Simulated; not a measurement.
Compounds of B with 3 ligands, in which Cl is traded for NH2. Quantity: electronic atomisation energy to ground-state atoms, in kcal/mol. Each molecule is optimised on its own at B3LYP-D3(BJ)/def2-TZVP, one conformer each, not searched for the lowest. Valence correlation only, unless marked. UHF or UKS for open shells. Spin-orbit coupling is left out. Non-relativistic. CBS(X,Y): correlation extrapolated as X^-3; Hartree-Fock from the larger set. The bracket is a focal-point correction in the basis named. The first level has limits of its own: it lacks core correlation, which all-electron functionals hold.

```tsv
n(NH2)	species (SMILES)	RI-MP2/CBS(aug-cc-pV(T+d)Z,aug-cc-pV(Q+d)Z)+[CCSD(T)-MP2]/aug-cc-pV(T+d)Z	PBE/def2-TZVPD	B3LYP-D3(BJ)/def2-TZVPD (unnamed code + dftd3)
0	ClB(Cl)Cl	323.1	335.8	319.5
1	NB(Cl)Cl	?	?	?
2	NB(N)Cl	719.0	736.8	724.9
3	NB(N)N	904.3	925.0	914.7
```

### Question
Fit a straight line through the known rows at each level by least squares, predict the withheld row (n(NH2) = 1), and compare with the run.

### Answer

- The known rows have mean n(NH2) = 1.66667 and Σ(n(NH2) - mean)² = 4.6667.
- RI-MP2/CBS(aug-cc-pV(T+d)Z,aug-cc-pV(Q+d)Z)+[CCSD(T)-MP2]/aug-cc-pV(T+d)Z: mean 648.800, Σ(n(NH2) - mean)(y - mean) = 906.900, slope 194.334 kcal/mol a step; the line gives 648.800 + (194.334)×(1 - 1.66667) = 519.2; the run gives 525.9, +6.7 from the line, whose largest residual on the known rows is 5.4.
- PBE/def2-TZVPD: mean 665.867, Σ(n(NH2) - mean)(y - mean) = 919.267, slope 196.984 kcal/mol a step; the line gives 665.867 + (196.984)×(1 - 1.66667) = 534.5; the run gives 540.9, +6.4 from the line, whose largest residual on the known rows is 5.3.
- B3LYP-D3(BJ)/def2-TZVPD: mean 653.033, Σ(n(NH2) - mean)(y - mean) = 928.733, slope 199.013 kcal/mol a step; the line gives 653.033 + (199.013)×(1 - 1.66667) = 520.4; the run gives 526.9, +6.5 from the line, whose largest residual on the known rows is 5.5.
- PBE minus the first level along the series: +12.7, +15.0, +17.8, +20.7 kcal/mol.
